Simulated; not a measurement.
Reaction (substitution at a C–C bond): `C=CC1(C)CO1` + H–F → `CC1(F)CO1` + ethylene

Program: an electronic-structure code. Geometries: PBE0-D4/def2-TZVP. ΔE: electronic, gas phase. CBS: MP2 limit from def2 TZ/QZ plus the TZ coupled-cluster correction, frozen cores. This one scheme is used for every species. One conformer a species, not always the lowest.

| species | CCSD/CBS(def2) energy (Eh) |
| --- | --- |
| `C=CC1(C)CO1` | -270.13755 |
| H–F | -100.38944 |
| `CC1(F)CO1` | -292.05018 |
| `C=C` | -78.46635 |

Q: Work out ΔE.

A: ΔE = (-292.05018) + (-78.46635) − (-270.13755) − (-100.38944) = 0.01046 Eh = +6.6 kcal/mol. CCSD(T)/CBS gives +7.4 kcal/mol.

Largest T1 diagnostic among the species: 0.011.

In def2-TZVPP, CCSD(T) changes the Hartree–Fock value by +7.0 kcal/mol (the triples alone add +0.8 kcal/mol) and MP2 changes it by +10.2 kcal/mol. From PBE to PBE0 (25 % exact exchange), in def2-TZVPP and without D4, ΔE moves by +0.8 kcal/mol.

Wall times of runs on species here: CCSD(T)/def2-TZVPP single point (4 runs), 0.25 s to 7.9 min each. They ran on 2 to 4 threads of various AMD EPYC, Arm Neoverse and Intel Xeon processors (where recorded). Some shared hosts; development build.
